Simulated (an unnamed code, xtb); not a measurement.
## Two isomers of C6H10

Structure X: `CC1CC=CC1`, a singlet. Structure Y: `CC1=CCCC1`, a singlet. Both are isolated molecules in the gas phase, relaxed with r2SCAN-D4/def2-SVP; the shapes shown needn't be the lowest conformers.

X (Å):

```yaml
atoms:
  - { symbol: C, position_ang: [-2.3991, 0.7504, 0.8559] }
  - { symbol: C, position_ang: [-0.9875, 0.2488, 1.1561] }
  - { symbol: C, position_ang: [-0.5921, -0.9025, 0.1928] }
  - { symbol: C, position_ang: [0.2007, -0.2053, -0.8810] }
  - { symbol: C, position_ang: [0.5603, 1.0311, -0.5053] }
  - { symbol: C, position_ang: [0.0645, 1.3561, 0.8790] }
  - { symbol: H, position_ang: [-2.4729, 1.0900, -0.1913] }
  - { symbol: H, position_ang: [-3.1476, -0.0442, 1.0068] }
  - { symbol: H, position_ang: [-2.6701, 1.5981, 1.5059] }
  - { symbol: H, position_ang: [-0.9430, -0.0835, 2.2071] }
  - { symbol: H, position_ang: [0.0319, -1.6665, 0.6968] }
  - { symbol: H, position_ang: [-1.4754, -1.4405, -0.1969] }
  - { symbol: H, position_ang: [0.4753, -0.6787, -1.8288] }
  - { symbol: H, position_ang: [1.1716, 1.7159, -1.1013] }
  - { symbol: H, position_ang: [-0.3675, 2.3700, 0.9609] }
  - { symbol: H, position_ang: [0.9008, 1.3218, 1.6048] }
```

Y (Å):

```xyz
16

C    -2.4841    1.0377   -0.8122
C    -1.3681    0.6251    0.0874
C    -1.4115    0.4380    1.4193
C    -0.0619    0.0916    1.9915
C     0.7566   -0.2804    0.7358
C     0.0399    0.4254   -0.4317
H    -2.6495    0.2916   -1.6096
H    -2.2485    1.9882   -1.3238
H    -3.4276    1.1692   -0.2622
H    -2.3080    0.5748    2.0331
H    -0.0951   -0.7244    2.7344
H     0.3705    0.9656    2.5196
H     0.7009   -1.3713    0.5831
H     1.8230   -0.0178    0.8170
H     0.4937    1.4100   -0.6658
H     0.0717   -0.1542   -1.3718
```

Q: Estimate which is lower in electronic energy at CCSD(T)/def2-SVP + ΔMP2/def2-TZVPP, and by roughly how much.

A: The CCSD(T)/def2-SVP + ΔMP2/def2-TZVPP calculation puts structure Y lower, by 0.091 eV.

How the difference moves with the method:

```tsv
level	geometry	E(Y) − E(X) (eV)	departure from the last row (eV)	job, with rough time for the two
GFN2-xTB	GFN2-xTB	−0.119	−0.027	optimisation
HF/STO-3G	GFN2-xTB	−0.183	−0.092	single point, 0.28 s
r2SCAN-D4/def2-SVP//GFN2-xTB	GFN2-xTB	−0.142	−0.050	single point, 3.1 s
r2SCAN-D4/def2-SVP	r2SCAN-D4/def2-SVP	−0.140	−0.049	optimisation, 29 s
HF/def2-SVP	r2SCAN-D4/def2-SVP	−0.160	−0.069	part of the CCSD(T) run
MP2/def2-SVP	r2SCAN-D4/def2-SVP	−0.112	−0.021	part of the CCSD(T) run
CCSD(T)/def2-SVP	r2SCAN-D4/def2-SVP	−0.107	−0.016	single point
CCSD(T)/def2-SVP + ΔMP2/def2-TZVPP	r2SCAN-D4/def2-SVP	−0.091		single point, 50 s
```

As drawn, both hold the same kinds of bond in the same numbers.

None of the levels shown reverses the order. The largest departure from CCSD(T)/def2-SVP + ΔMP2/def2-TZVPP is that of HF/STO-3G, 0.092 eV. The last row adds to CCSD(T) the change of the MP2 difference between the two basis sets, here +0.016 eV.

With thermal terms from frequencies at re-optimised GFN2-xTB minima (ideal gas, soft modes damped towards free rotors, one conformer each, 298.15 K, 1 atm): the zero-point term adds −0.009 eV; ΔH is −0.090 and ΔG −0.114 eV.

The correlated steps freeze 6 core orbitals. Programs: unnamed code, xtb 6.7.1; the last row on 4 threads of Arm Neoverse V1 on a shared host.
